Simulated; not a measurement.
Input file:

```yaml
crystal:
  periodic: [false, false, false]
  atoms:
    - {symbol: Ti, position_ang: [0.000000, 0.000000, 0.000000]}
    - {symbol: C, position_ang: [0.000000, 0.000000, 1.771600]}
basis:
  gaussian: {orbitals: def2-mTZVP}
total_charge: 1
magnetization: {spin_polarized: true, initial_magnetization: 5}
hamiltonian: {xc: hf}
scf: {lower_state_search: off}
output: {orbitals: {seedname: orbitals}}
```

```sh
$ dft run in.yaml --threads 1 --pin off --events-out ev --progress --plain --max-ram 2393MiB
```

(1) Roughly how long does this take on 1 thread of Arm Neoverse V2, shared host, and how much host memory?

```
these checks for a lower state are left out or cut short: stability, starts, cluster_reference, orbital_swaps, neighbouring_geometries, increment
512 factors; integrals over basis functions are off by at most 5.9e-4 eV
mean field evaluation 1: about -24103.5264 eV, gradient 1.9e1 eV
mean field evaluation 2: about -24103.6404 eV, gradient 1.9e1 eV
mean field evaluation 4: about -24105.8776 eV, gradient 2.6e0 eV
mean field evaluation 8: about -24106.1588 eV, gradient 7.0e-1 eV
mean field evaluation 16: about -24106.1930 eV, gradient 1.7e-6 eV
mean field -24106.19303943 eV, -885.8862544345 hartree, gradient 1.7e-6 eV, S^2 8.753594; 0 other end points of the search recorded, 0 dependent functions left out
reference -24106.19303943 eV, -885.8862544345 hartree; 16, 11 occupied and 36, 41 virtual orbitals, 512 factors
Total energy: -24106.19303943 eV, -885.8862544345 hartree
Checks for a lower state left out: stability, starts, cluster_reference, orbital_swaps, neighbouring_geometries, increment
```

Answers

(1) 0.36 s wall and 0.08 GiB.
